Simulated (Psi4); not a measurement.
# PBE/def2-SVPD run of BNH4S (SMILES NBS)

What is the vertical electron affinity of BNH4S at PBE/def2-SVPD? 

The results are computed with Psi4 1.11.

### 1 The molecule

BNH4S has 7 atoms, charge 0, and is taken as a singlet. As SMILES, `NBS`. Geometry: relaxed at PBE0-D4/def2-TZVP. This is one conformer, not always the lowest.

Bond lengths: N1–B2 1.391 Å, B2–S3 1.816 Å, N1–H4 1.006 Å, N1–H5 1.004 Å, B2–H6 1.194 Å, S3–H7 1.339 Å. Angles: N1–B2–S3 120.0°, N1–B2–H6 119.9°, S3–B2–H6 120.1°, B2–N1–H4 124.2°, B2–N1–H5 121.9°, B2–S3–H7 96.3°, H4–N1–H5 113.8°.

### 2 A single-point energy at PBE/def2-SVPD

File input.inp:

```
memory 1.6 GB

molecule {
  0 1
  N     -1.73703625     0.74304031    -1.15670136
  B      0.29668700     0.27268748     0.44238489
  S      2.05753380    -2.65997849     0.16251645
  H     -2.33494560    -0.45410119    -2.50672170
  H     -2.74841768     2.34552807    -1.04993183
  H      0.88080135     1.79939722     1.99668462
  H      3.70121759    -2.17507477     2.02540846
  units au
  symmetry c1
}

set globals {
  puream               true
  e_convergence        1e-09
  d_convergence        1e-08
  scf_type             pk
  dft_radial_points    99
  dft_spherical_points 590
}

energy("pbe/def2-SVPD")
print_variables()
```

Run with:

```sh
psi4 -i input.inp -o input.out -n 1
```

input.out:

```text
[...]
  Running in c1 symmetry.
[...]
  Nuclear repulsion =   89.580008385066492
[...]
  Multiplicity = 1
[...]
  Nalpha       = 16
  Nbeta        = 16
[...]
    Number of basis functions: 99
[...]
   @RKS iter   1:  -479.44444338094172   -3.53742e-03   8.66887e-03 ADIIS/DIIS
[...]
   @RKS iter  12:  -479.81311936526203   -6.82121e-13   3.35891e-09 DIIS
[...]
    Orbital Energies [Eh]
    ---------------------
    Doubly Occupied:
       1A    -88.033689     2A    -14.004535     3A     -7.674135
       4A     -6.525569     5A     -5.701731     6A     -5.697065
       7A     -5.693608     8A     -0.794433     9A     -0.665674
      10A     -0.476401    11A     -0.474363    12A     -0.364649
      13A     -0.355841    14A     -0.286925    15A     -0.273908
      16A     -0.222236
[...]
  @RKS Final Energy:  -479.81311936526203
   => Energetics <=
    Nuclear Repulsion Energy =             89.5800083850664919
    One-Electron Energy =                -837.4261591523820698
    Two-Electron Energy =                 305.8795621236177453
    DFT Exchange-Correlation Energy =     -37.8465307215642284
    Empirical Dispersion Energy =           0.0000000000000000
    VV10 Nonlocal Energy =                  0.0000000000000000
    Total Energy =                       -479.8131193652620254
[...]
 Multipole Moments:
 ------------------------------------------------------------------------------------
     Multipole            Electronic (a.u.)      Nuclear  (a.u.)        Total (a.u.)
 ------------------------------------------------------------------------------------
 L = 1.  Multiply by 2.5417464519 to convert [e a0] to [Debye]
 Dipole X            :          0.9542040           -1.4484414           -0.4942374
 Dipole Y            :         -1.8794667            2.2905783            0.4111116
 Dipole Z            :         -0.3430396            0.1501570           -0.1928826
 Magnitude           :                                                    0.6711833
[...]
```

It took 18 s on 1 thread of Intel Xeon Platinum 8488C (Sapphire Rapids), shared host; peak memory 0.75 GiB.

### 3 The doublet anion, same level

File bh4ns.xyz:

```xyz
7
BH4NS
N     -0.919200     0.393200    -0.612100
B      0.157000     0.144300     0.234100
S      1.088800    -1.407600     0.086000
H     -1.235600    -0.240300    -1.326500
H     -1.454400     1.241200    -0.555600
H      0.466100     0.952200     1.056600
H      1.958600    -1.151000     1.071800
```

File run.py:

```python
import psi4

psi4.set_memory('1600 MB')
psi4.set_num_threads(1)
psi4.set_output_file('output.dat', False)

with open('bh4ns.xyz') as f:
    atoms = ''.join(f.readlines()[2:])
m = psi4.geometry('-1 2\n' + atoms + 'symmetry c1')

psi4.set_options({
    'basis': 'def2-SVPD',
    'reference': 'uks',
    'puream': True,
    'e_convergence': 1e-09,
    'd_convergence': 1e-08,
    'scf_type': 'pk',
    'dft_radial_points': 99,
    'dft_spherical_points': 590,
    'maxiter': 200,
})

E, wfn = psi4.energy('pbe', return_wfn=True)
psi4.oeprop(wfn, 'MULLIKEN_CHARGES', 'DIPOLE', 'LOWDIN_CHARGES')
print(f'pbe energy: {E:.10f} Eh')
```

Run with:

```sh
python run.py
```

output.dat, cut to the lines that bear on the results:

```text
[...]
  Running in c1 symmetry.
[...]
  Nuclear repulsion =   89.580008286477721
[...]
  Multiplicity = 2
[...]
  Nalpha       = 17
  Nbeta        = 16
[...]
    Number of basis functions: 99
[...]
   @UKS iter   1:  -479.09379102955972    3.47115e-01   1.06419e-02 DIIS/ADIIS
[...]
   @UKS iter  17:  -479.77345618700326   -1.34150e-11   9.08992e-09 DIIS
[...]
   @S^2 Observed:                7.504031173E-01
[...]
  @UKS Final Energy:  -479.77345618700326
   => Energetics <=
    Nuclear Repulsion Energy =             89.5800082864777210
    One-Electron Energy =                -842.5187406515642579
    Two-Electron Energy =                 311.1313036398788086
    DFT Exchange-Correlation Energy =     -37.9660274617955906
    Empirical Dispersion Energy =           0.0000000000000000
    VV10 Nonlocal Energy =                  0.0000000000000000
    Total Energy =                       -479.7734561870032621
[...]
 Multipole Moments:
 ------------------------------------------------------------------------------------
     Multipole            Electronic (a.u.)      Nuclear  (a.u.)        Total (a.u.)
 ------------------------------------------------------------------------------------
 L = 1.  Multiply by 2.5417464519 to convert [e a0] to [Debye]
 Dipole X            :          1.5091943           -1.4484414            0.0607529
 Dipole Y            :         -3.3323179            2.2905783           -1.0417396
 Dipole Z            :         -0.7797555            0.1501570           -0.6295985
 Magnitude           :                                                    1.2187316
[...]
  Mulliken Charges: (a.u.)
   Center  Symbol    Alpha    Beta     Spin     Total
       1     N     2.25194  3.45050 -1.19855  1.29756
       2     B     5.29282  2.64479  2.64803 -2.93760
       3     S     7.29612  8.29518 -0.99906  0.40870
       4     H     0.60982  0.50240  0.10742 -0.11222
       5     H     0.73357  0.48905  0.24453 -0.22262
       6     H     0.44139  0.26237  0.17902  0.29624
       7     H     0.37434  0.35572  0.01862  0.26994
   Total alpha = 17.00000, Total beta = 16.00000, Total charge = -1.00000
  Lowdin Charges: (a.u.)
[...]
```

Standard output:

```text
pbe energy: -479.7734561870 Eh
```

It took 34 s on 1 thread of Intel Xeon Platinum 8488C (Sapphire Rapids), shared host; peak memory 0.76 GiB.

### 4 Outcome

At PBE/def2-SVPD:

| quantity | value |
| --- | --- |
| singlet BNH4S: total energy | -479.81312 Eh |
| singlet BNH4S: dipole moment | 1.71 D |
| singlet BNH4S: HOMO energy | -6.05 eV |
| singlet BNH4S: LUMO energy | -0.60 eV |
| singlet BNH4S: HOMO–LUMO gap | 5.45 eV |
| doublet anion: total energy | -479.77346 Eh |
| doublet anion: HOMO energy (highest over α and β) | 2.63 eV |
| doublet anion: LUMO energy (lowest over α and β) | 3.12 eV |
| doublet anion: ⟨S²⟩ | 0.750 |
| vertical electron affinity (to the doublet anion) | -1.079 eV |

**Reading.** The anion lies 1.08 eV (104 kJ/mol) above the neutral: the electron isn't bound at this level, and such a value depends on the basis. The HOMO (doublet anion) lies at positive energy, 2.63 eV, as semi-local functionals often give for anions; only total energies tell whether the electron is bound.
